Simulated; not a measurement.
A rate constant, worked out

An elementary step of C$_{3}$H$_{6}$F$_{2}$, singlet (C₃H₆F₂ (CC(F)CF) → C₃H₅F (CC=CF) + HF; F–C, C–H broken or loosened, F–H formed or tightened). The start structure is the reactant molecule, and the electronic barrier above it is 2.864 eV by CCSD(T) at an estimated basis limit (MP2 extrapolated from triple and quadruple zeta, plus CCSD(T) − MP2 in triple zeta). Basis: def2-TZVPP and def2-QZVPP; cores frozen in the correlated methods. Extrapolation: Hartree–Fock as exp(−7.88 √X), correlation as X^−2.97. Harmonic wavenumbers at PBE0-D4/def2-TZVP, in cm⁻¹:

Start: 125, 212, 247, 361, 459, 519, 861, 931, 939, 1107, 1133, 1156, 1180, 1281, 1331, 1379, 1407, 1433, 1478, 1484, 1493, 3050, 3059, 3063, 3108, 3138, 3150.

Saddle: 1767i, 182, 227, 263, 289, 483, 503, 535, 832, 904, 964, 1057, 1137, 1168, 1252, 1258, 1312, 1397, 1445, 1482, 1555, 1692, 3043, 3130, 3179, 3181, 3215.

Problem. Work out the transition-state-theory rate constant at 700 K from these numbers alone (harmonic vibrations; rotation, path degeneracy and anharmonicity left out), and the Wigner tunnelling factor. Use 1 cm⁻¹ = 1.2398 × 10⁻⁴ eV and k_B = 8.617 × 10⁻⁵ eV/K.

Solution. Zero-point energies, half the sums: start 39084/2 cm⁻¹ = 2.4229 eV; saddle, real modes only, 35685/2 cm⁻¹ = 2.2122 eV.
Barrier with zero-point energy: 2.864 + 2.2122 − 2.4229 = 2.6533 eV.
k_BT = 0.06032 eV, so the barrier is 43.99 k_BT.
Vibrational partition functions from the zero-point level, ln q = −Σ ln(1 − exp(−hν/k_BT)): start 6.381, saddle 6.438.
k = (k_BT/h) exp(ln q‡ − ln q) exp(−E0/k_BT), with log₁₀(k_BT/h in s⁻¹) = 13.16: log₁₀ k = 13.16 + (0.057 − 43.99)/2.3026 = -5.92, so k ≈ 1 × 10^(-6) s⁻¹.
Wigner factor: 1 + (hν‡/k_BT)²/24 = 1 + (3.63)²/24 = 1.55. A change of 1 kcal/mol (0.043 eV) in the barrier would change k by a factor of 2.1 at this temperature.

T1 diagnostic: at most 0.019.

For scale, one of the runs: CCSD(T)/def2-TZVPP, 239 basis functions (an equivalent command: `dft run in.yaml --threads 4`). Hardware: 4 CPU threads, shared host. Wall time 81 s; peak host memory 5.1 GiB.
